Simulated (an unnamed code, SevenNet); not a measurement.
Elastic constant C11 (GPa) of 27 elemental metals, computed with the machine-learned potential SevenNet-l3i5 (trained on PBE and PBE+U data) and with r²SCAN (unnamed code, PAW). The set holds measured phases with no doubt noted on the run or the magnetic state but for the caveats below. 4 more of the class have both values but aren't in it, for one of these reasons: built or high-temperature cells, doubts on the run or the magnetic state, unlike cells, values of zero, layered or molecular crystals. Solids without a value at one level (not run, failed, or a magnetic order lost), or held back for tests, aren't counted.

All rows, in order of the shift (worked out from unrounded values):

```csv
solid,SevenNet-l3i5,r²SCAN,shift (%)
bcc Ba,18.9,12.9,-31
fcc Sr,14.3,14.7,+3.3
fcc Pd,204,213,+4.1
hcp Sc,94.9,99.6,+5.0
fcc Cu,182,202,+11.0
fcc Au,154,172,+11.4
fcc Ag,111,124,+11.5
fcc Pt,295,329,+11.6
fcc Ca,20.4,22.9,+12.1
double-hcp La,36.6,42.7,+16.7
hcp Tl,27.3,33.4,+23
fcc Al,105,132,+26
fcc Rh,348,447,+29
fcc Pb,37.9,50.5,+33
hcp Zr,114,153,+35
body-centred tetragonal In,40.4,54.6,+35
hcp Re,476,643,+35
fcc Ir,463,633,+37
hcp Y,55.5,76.9,+39
hcp Ti,135,188,+39
hcp Mg,51.6,72.2,+40
hcp Tc,359,514,+43
hcp Os,546,784,+44
hcp Ru,408,609,+49
hcp Be,226,338,+50
hcp Zn,122,222,+82
hcp Cd,61.0,128,+111
```

The shift from SevenNet-l3i5 to r²SCAN has a median of +33 %, and eight in ten lie between +4.6 % and +49 %; r²SCAN is the larger in 26 of 27. Each level is at its own cell, so the shift holds the change of volume too. For indium the cells also differ in shape: SevenNet-l3i5's is clearly longer along c and slightly narrower along a than r²SCAN's, so its shift doesn't compare like structures.

The unnamed code's runs of these crystals have no spin polarisation. A magnetic state wasn't tried for fcc Pd, hcp Sc, fcc Pt, hcp Ti, hcp Y, fcc Rh with meta-GGA or hybrid levels, which favour moments.

Spin–orbit coupling is left out, also for the solids with elements from indium on (body-centred tetragonal In, fcc Pt, hcp Os, bcc Ba, double-hcp La, hcp Tl, fcc Ir, hcp Re, fcc Pb, fcc Au); its size isn't shown.

Each level is taken at its own relaxed cell. The unnamed code's density-functional and Hartree–Fock values are scalar-relativistic unless marked +SOC, with PAW data made under PBE.
